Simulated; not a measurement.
System: rock-salt LiI. Method: rVV10 (PAW).

Input file:

Input:
```yaml
crystal:
  lattice:
    - [0.0, 2.9978548922, 2.9978548922]
    - [2.9978548922, 0.0, 2.9978548922]
    - [2.9978548922, 2.9978548922, 0.0]
  atoms:
    - { symbol: Li, position: [0.0, 0.0, 0.0] }
    - { symbol: I, position: [0.5, 0.5, 0.5] }
basis:
  ecutwfc: 520
  ecutrho_ratio: 4
  xc_grid: 2
kpoints:
  mp_grid: { grid: [10, 10, 10] }
hamiltonian:
  xc: { exchange: rpw86, correlation: pbe }
  dispersion: rvv10
  pseudopotentials: { kind: paw }
scf:
  occupations: { method: fermi_dirac, width: 0.01 }
  convergence: { dr2_threshold: 0.0000000002 }
output:
  forces: true
  stress: true
  eigenvalues: true
```

The run printed, among other lines:

```
Crystal: 2 atoms, lattice volume = 53.884 Å³
Basis set: ecut = 520 eV, 1459 PW (Γ), exchange–correlation on 64×64×64 points (8 copies of the dense FFT grid, shifted against one another)
Bands: 14, of which v1, the nominal top of the filled ones, is band 10 counted from 1 (9 counted from 0)
Symmetry: 48 space group operations
Space group: Fm-3m (ITA 225), of the structure as read, at distance tolerance 3.8e-5 Å
k-points: 47 of 1000
Functional: x = rpw86, c = pbe(β = 0.06672455060314922) + rvv10(b = 6.3, C = 0.0093)
SCF iter   1: F=—  HF=-7768.735509 eV  |F-HF|=—  |Δ(HF+E_count)|=         —  Δρ=3.13e-3  dr2=9.81e-3
SCF iter   2: F=—  HF=-7768.732819 eV  |F-HF|=—  |Δ(HF+E_count)|=   2.69e-3  Δρ=1.08e-3  dr2=4.92e-4
  ...
SCF iter   7: F=—  HF=-7768.733595 eV  |F-HF|=—  |Δ(HF+E_count)|=  3.28e-10  Δρ=6.60e-7  dr2=5.10e-10
SCF iter   8: F=-7768.733595 eV  HF=-7768.733595 eV  |F-HF|=3.64e-12  |Δ(HF+E_count)|=  7.73e-11  Δρ=8.59e-8  dr2=8.54e-12
SCF 1 converged in 8 iterations: F = -7768.733595 eV  dr2 = 8.54e-12
SCF converged after 8 iterations
Free energy (F): -7768.733595 eV
Internal energy: -7768.733595 eV  (E = F + TS)
E sigma→0 (E₀):  -7768.733595 eV
Fermi energy:    6.326851 eV
--- Forces (eV/Å), atoms counted from 1 ---
  atom   1  Li    -0.00000000     0.00000000    -0.00000000
  atom   2  I      0.00000000    -0.00000000    -0.00000000
--- Stress (GPa, compression-positive) ---
        0.000670      -0.000000      -0.000000
       -0.000000       0.000670       0.000000
        0.000000       0.000000       0.000670
  P = ⅓ Tr σ = 0.0007 GPa (0.007 kbar)
```

The PAW data were made under PBE.

The program is a first-principles code.
